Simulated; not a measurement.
Born–Oppenheimer molecular dynamics of H$_{6}$OSSi (9 atoms, charge 0, multiplicity 1). It starts at the highest image of a converged band. Of that band: Neighbouring images differ by up to 1.4 eV, so the band resolves the path poorly. A vibrational analysis at the climbing image gives one clearly imaginary mode, 999i cm⁻¹: a first-order saddle point.

Computed with RKS PBE-D4/def2-SVP.

```
ensemble                      : NVE (velocity Verlet)
time step                     : 0.5 fs
steps asked                   : 200
starting velocities drawn for : 100 K
seed                          : 11730
```

Frames 0.5 fs apart, positions in Å.

Velocities at 30 fs (Å/ps):

```
Si -7.17 -9.17 -4.83
H 10.86 -31.63 11.61
O 0.90 2.35 5.42
H 4.64 12.19 -7.84
H 11.59 11.40 -0.25
H 0.32 12.00 -42.36
S 3.55 4.09 2.13
H 14.70 16.37 -18.61
H 30.25 67.74 38.32
```

```xyz
9
Properties=species:S:1:pos:R:3 time_fs=30 energy_less_start_eV=-0.826 T=1014
Si 0.165 0.065 0.010
H -0.098 -0.141 1.531
O 1.798 -0.071 -0.622
H 1.785 -0.997 -0.975
H -0.712 1.115 -0.617
H -0.389 -1.254 -0.618
S 1.321 2.143 1.103
H 2.510 1.494 1.222
H 0.750 1.466 2.283
9
Properties=species:S:1:pos:R:3 time_fs=30.5 energy_less_start_eV=-0.862 T=1053
Si 0.161 0.060 0.007
H -0.092 -0.157 1.536
O 1.798 -0.069 -0.619
H 1.787 -0.990 -0.979
H -0.707 1.120 -0.617
H -0.389 -1.248 -0.639
S 1.323 2.145 1.105
H 2.518 1.502 1.212
H 0.766 1.501 2.300
9
Properties=species:S:1:pos:R:3 time_fs=31 energy_less_start_eV=-0.905 T=1100
Si 0.158 0.055 0.005
H -0.087 -0.173 1.538
O 1.798 -0.068 -0.616
H 1.790 -0.982 -0.983
H -0.701 1.126 -0.617
H -0.389 -1.241 -0.659
S 1.325 2.147 1.106
H 2.525 1.510 1.203
H 0.784 1.539 2.314
9
Properties=species:S:1:pos:R:3 time_fs=31.5 energy_less_start_eV=-0.951 T=1150
Si 0.154 0.051 0.003
H -0.082 -0.189 1.539
O 1.799 -0.067 -0.613
H 1.794 -0.973 -0.987
H -0.695 1.131 -0.616
H -0.388 -1.233 -0.679
S 1.327 2.150 1.107
H 2.532 1.517 1.194
H 0.805 1.579 2.324
9
Properties=species:S:1:pos:R:3 time_fs=32 energy_less_start_eV=-0.996 T=1200
Si 0.150 0.046 0.000
H -0.076 -0.205 1.537
O 1.798 -0.066 -0.610
H 1.798 -0.964 -0.991
H -0.689 1.137 -0.614
H -0.388 -1.225 -0.698
S 1.328 2.152 1.109
H 2.539 1.525 1.186
H 0.828 1.622 2.331
9
Properties=species:S:1:pos:R:3 time_fs=32.5 energy_less_start_eV=-1.037 T=1245
Si 0.147 0.041 -0.003
H -0.071 -0.222 1.533
O 1.798 -0.065 -0.607
H 1.802 -0.955 -0.996
H -0.684 1.142 -0.612
H -0.387 -1.216 -0.716
S 1.330 2.154 1.111
H 2.546 1.532 1.177
H 0.853 1.665 2.336
9
Properties=species:S:1:pos:R:3 time_fs=33 energy_less_start_eV=-1.070 T=1282
Si 0.143 0.035 -0.005
H -0.066 -0.238 1.526
O 1.798 -0.064 -0.604
H 1.807 -0.947 -1.001
H -0.678 1.147 -0.610
H -0.387 -1.208 -0.733
S 1.332 2.156 1.112
H 2.552 1.540 1.169
H 0.879 1.710 2.339
9
Properties=species:S:1:pos:R:3 time_fs=33.5 energy_less_start_eV=-1.093 T=1307
Si 0.140 0.030 -0.008
H -0.061 -0.254 1.517
O 1.797 -0.063 -0.601
H 1.812 -0.939 -1.008
H -0.673 1.152 -0.606
H -0.387 -1.199 -0.750
S 1.333 2.158 1.114
H 2.557 1.547 1.161
H 0.905 1.755 2.341
9
Properties=species:S:1:pos:R:3 time_fs=34 energy_less_start_eV=-1.106 T=1322
Si 0.137 0.025 -0.011
H -0.056 -0.270 1.506
O 1.797 -0.062 -0.597
H 1.818 -0.933 -1.015
H -0.667 1.156 -0.603
H -0.387 -1.191 -0.766
S 1.335 2.160 1.116
H 2.562 1.554 1.154
H 0.933 1.800 2.343
9
Properties=species:S:1:pos:R:3 time_fs=34.5 energy_less_start_eV=-1.112 T=1328
Si 0.134 0.020 -0.013
H -0.051 -0.286 1.492
O 1.796 -0.061 -0.594
H 1.825 -0.928 -1.023
H -0.662 1.160 -0.598
H -0.388 -1.183 -0.782
S 1.337 2.163 1.118
H 2.567 1.561 1.147
H 0.961 1.845 2.346
9
Properties=species:S:1:pos:R:3 time_fs=35 energy_less_start_eV=-1.113 T=1331
Si 0.130 0.015 -0.016
H -0.047 -0.301 1.478
O 1.795 -0.059 -0.590
H 1.831 -0.923 -1.032
H -0.658 1.164 -0.593
H -0.389 -1.175 -0.798
S 1.339 2.165 1.119
H 2.570 1.568 1.141
H 0.989 1.889 2.352
9
Properties=species:S:1:pos:R:3 time_fs=35.5 energy_less_start_eV=-1.117 T=1335
Si 0.127 0.009 -0.019
H -0.043 -0.316 1.461
O 1.794 -0.058 -0.586
H 1.838 -0.919 -1.041
H -0.653 1.168 -0.588
H -0.390 -1.168 -0.813
S 1.341 2.167 1.121
H 2.573 1.575 1.135
H 1.016 1.933 2.361
```

Of the whole run (100 fs, mean temperature of the second half 1567 K): The conserved energy stayed within 0.13 meV per atom of its start (net change -0.039 meV per atom), so the integration is sound. The kinetic energy rose, since the run started high on the potential surface and went downhill. It ends in pieces (H2S + H4OSi), so much of that is their flight and rotation, not heat. A run of 0.1 ps of so small a system gives no equilibrium averages. The orbitals stay closed-shell, which can raise the energy where a bond breaks towards radicals; this wasn't checked here.

Time of the run: 6 min on 1 thread of Arm Neoverse V2, with other jobs on the host, peak memory 0.14 GiB.
